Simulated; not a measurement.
fcc Ag was calculated with PBE (plane waves, PAW).

Numerical settings: plane-wave cutoff 500 eV, 24×24×1 k mesh (along the axes of the cell as run), Fermi–Dirac smearing 0.1 eV, scalar-relativistic PAW data made under PBE.

Task: What does this level give for the surface energy of the (111) face and work function of the (111) face?

Result: 
surface energy of the (111) face: 0.75 J/m²
work function of the (111) face: 4.43 eV

The slab of 6 atoms is relaxed and unreconstructed.

The computed numbers hold no vibrational or temperature effects.
